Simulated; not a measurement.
Born–Oppenheimer molecular dynamics of AlFH₂ (4 atoms, charge 0, multiplicity 1). It starts at the highest image of a converged band. Of that band: Neighbouring images differ by up to 1.3 eV, so the band resolves the path poorly. A vibrational analysis at the climbing image gives one clearly imaginary mode, 996i cm⁻¹: a first-order saddle point.

Theory: RKS PBE-D4/def2-TZVP.

- ensemble: NVE (velocity Verlet)
- time step: 0.5 fs
- steps asked: 200
- starting velocities drawn for: 300 K
- seed: 8810

First frame:

```xyz
4
Properties=species:S:1:pos:R:3
Al 0.251 0.000 -0.495
F 0.990 0.000 1.353
H 1.746 0.000 0.444
H -1.374 0.000 -0.370
```

Question: How far do the bonds stretch over the last three quarters of this one trajectory? (Pairs bonded in most of those frames.)

Answer: 
```csv
bond,mean (Å),spread (Å),shortest,longest
Al1–F2,1.704,0.113,1.54,1.91
Al1–H3,1.796,0.257,1.33,2.17
Al1–H4,1.691,0.122,1.45,1.95
```

Mean temperature of the second half: 6141 K. The conserved energy stayed within 1.3 meV per atom of its start (net change -0.69 meV per atom), so the integration is sound. The system heated up, since it started high on the potential surface and ran downhill. A run of 0.1 ps of so small a system gives no equilibrium averages. The orbitals stay closed-shell, which can raise the energy where a bond breaks towards radicals; this wasn't checked here.

The run took 3.3 min on 1 thread of Arm Neoverse V1, on a shared host, peak memory 0.1 GiB.
